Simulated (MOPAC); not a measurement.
# C2H3ClFN (SMILES C/N=C(\F)Cl) in MOPAC

Aim: energy and forces of C2H3ClFN.

The calculation is run with MOPAC 23.2.5.

3 further runs of the same task are left out: 1 that didn't finish, 2 set aside as unsound or not needed.

### 1 The structure to begin with

The species is C2H3ClFN (8 atoms), meant as a singlet with charge 0. SMILES: `C/N=C(\F)Cl`. Geometry: relaxed at PBE0-D4/def2-TZVP.

Bond lengths: C1–N2 1.443 Å, N2–C3 1.234 Å, C3–F4 1.335 Å, C3–Cl5 1.711 Å, C1–H6 1.092 Å, C1–H7 1.093 Å, C1–H8 1.092 Å. Angles: C1–N2–C3 121.1°, N2–C3–F4 126.1°, N2–C3–Cl5 123.8°, F4–C3–Cl5 110.2°, N2–C1–H6 108.4°, N2–C1–H7 114.4°, N2–C1–H8 108.4°, H6–C1–H7 109.2°, H6–C1–H8 107.0°, H7–C1–H8 109.2°.

### 2 The job

c2h3clfn.mop

```
pm3 eps=20.5 itry=60 1scf am1 gradients singlet aux(precision=6) t=10m threads=1
C2H3ClFN gradient

C     0.000000  0    0.000000  0    0.000000  0   0   0   0
N     1.442933  1    0.000000  0    0.000000  0   1   0   0
C     1.234277  1  121.135080  1    0.000000  0   2   1   0
F     1.335409  1  126.094850  1   -0.003840  1   3   2   1
Cl    1.710535  1  123.750310  1  179.994130  1   3   2   1
H     1.092000  1  108.379470  1  122.113990  1   1   2   3
H     1.092721  1  109.232360  1  125.175050  1   1   6   2
H     1.092059  1  107.018960  1  118.141000  1   1   6   7
```

Started as:

```console
$ mopac c2h3clfn.mop
```

c2h3clfn.out:

```text
MOPAC v23.2.5
AM1 CALCULATION RESULTS

 *  AM1        - The AM1 Hamiltonian to be used
 *  PM3        - The PM3 Hamiltonian to be used
 *  SINGLET    - SPIN STATE DEFINED AS A SINGLET
 *  EPS=20.5   - USE COSMO IMPLICIT SOLVATION MODEL
 *  1SCF       - DO 1 SCF AND THEN STOP
 *  THREADS=1  - MULTI-THREADING NOT USED
 *  ITRY=      - DO A MAXIMUM OF    60 ITERATIONS FOR SCF
 *  AUX        - OUTPUT AUXILIARY INFORMATION
 *  GRADIENTS  - ALL GRADIENTS TO BE PRINTED

           ONLY ONE OF MNDO, MNDOD, AM1, PM3, RM1, PM6, PM7, PM8, AND INDO ALLOWED

          IMPOSSIBLE OPTION REQUESTED
 *
 *  Errors detected in keywords.  Job stopped here to avoid wasting time.
 *

 *                                                                            *
 *     Error and normal termination messages reported in this calculation     *
 *                                                                            *
 * IMPOSSIBLE OPTION REQUESTED                                                *
 * JOB ENDED NORMALLY                                                         *
 *                                                                            *

 TOTAL JOB TIME:             0.00 SECONDS

 == MOPAC DONE ==
```

It took 0.02 s on 1 thread of Arm Neoverse N1, shared host.

### 3 What went wrong

The program refused the input.

The fault: the input asks for two things that clash.
